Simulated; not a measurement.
## What a trial cell of ZnPd2 relaxes into

The calculation used DFT PBE, scalar-relativistic, plane waves, PAW. Cutoff 420 eV, Γ-centred k mesh, Gaussian smearing, no spin polarisation in the final step.

The start puts ZnPd2 on the cubic Laves (C15) structure type (Fd-3m, No. 227), with Zn in place of Mg, Pd in place of Cu, at a guessed volume.

```yaml
crystal:
  lattice:
    - [0.00000, 3.51628, 3.51628]
    - [3.51628, 0.00000, 3.51628]
    - [3.51628, 3.51628, 0.00000]
  atoms:
    - { symbol: Zn, position: [0.00000, 0.00000, 0.00000] }
    - { symbol: Zn, position: [0.25000, 0.25000, 0.25000] }
    - { symbol: Pd, position: [0.62500, 0.62500, 0.62500] }
    - { symbol: Pd, position: [0.12500, 0.62500, 0.62500] }
    - { symbol: Pd, position: [0.62500, 0.62500, 0.12500] }
    - { symbol: Pd, position: [0.62500, 0.12500, 0.62500] }
```

Cell and atoms relax at zero pressure; the relaxation can't lower the symmetry of the start. After a coarse first stage the cell is made exact in the group found at 0.06 Å.

The zero of energy is the elements' standard structures at the same level; no fitted shifts are applied.

Q: Describe the relaxed structure.

A: It keeps Fd-3m (No. 227). The result has the cubic Laves (C15) structure. Conventional cell: a = 7.359 Å. Zn has 12 Pd at 3.05 Å and 4 Zn at 3.19 Å; around Pd lie 6 Pd at 2.60 Å and 6 Zn at 3.05 Å.

```
Zn Pd
1.0
     0.00000    3.67951    3.67951
     3.67951    0.00000    3.67951
     3.67951    3.67951    0.00000
Zn Pd
2 4
Direct
  0.00000 0.00000 0.00000
  0.25000 0.25000 0.25000
  0.62500 0.62500 0.62500
  0.12500 0.62500 0.62500
  0.62500 0.62500 0.12500
  0.62500 0.12500 0.62500
```

Q: What are its volume, energy, density and gap?

A: The volume per atom is 16.61 Å³ and the density is 9.27 g/cm³. The energy over the elements is 0.00 eV/atom and the gap on the 10×10×10 mesh is 0 eV (a metal).

The final run used a 10×10×10 mesh on its 6-atom cell and 0.10 eV smearing. The k mesh leaves about 4 meV/atom of noise in metals. A later test with randomly moved atoms lowered the energy by 371 meV/atom on a coarse mesh, so it isn't stable against such moves and is likely a saddle point held by symmetry.

Cost: 6 runs of about 26 core-minutes in all, on Arm Neoverse V1 (shared hosts).